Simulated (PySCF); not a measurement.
Gas-phase reaction: 2 CH3SiF3 + 2 H2 = 2 CH3SiH2 + 3 F2

Method: PySCF energies plus ideal-gas RRHO corrections (1 bar). † marks an energy on the PBE0/def2-TZVP geometry and frequencies; other levels use their own. CCSD(T) freezes the core. Open shells (unrestricted): CH3SiH2 (multiplicity 2); the rest are closed-shell singlets. CH3SiH2: computed as isolated molecules; such fragments, hydroxides, amides, oligomers or adducts are transient or little studied in the gas. CCSD(T) isn't extrapolated to the basis-set limit; its ΔH°(298 K) is 2623.5 kJ in def2-SVP and 2799.4 kJ in def2-TZVPP. The harmonic model lacks anharmonicity and excited electronic states, which grow with temperature; levels with a mode under 35 cm⁻¹ are left out. Internal rotation in CH3SiF3, CH3SiH2 is treated as a harmonic vibration of one conformer, which makes the entropy rough.

| level | ΔE electronic, kJ | ΔH°(298 K), kJ | ΔS°(298 K), J/K | ΔG°(2500 K), kJ |
|---|---|---|---|---|
| CCSD(T)/def2-SVP† | 2632 | 2624 | 251 | 2064 |
| CCSD(T)/def2-TZVPP† | 2808 | 2799 | 251 | 2240 |
| PBE0/def2-QZVP† | 2761 | 2752 | 251 | 2193 |
| PBE0/def2-TZVP | 2742 | 2733 | 251 | 2173 |
| r2SCAN/def2-TZVP† | 2779 | 2770 | 251 | 2211 |
| ωB97M-V/def2-TZVP† | 2823 | 2814 | 251 | 2254 |
ΔH° is lowest at CCSD(T)/def2-SVP† and highest at ωB97M-V/def2-TZVP†. No reference value is set beside these.
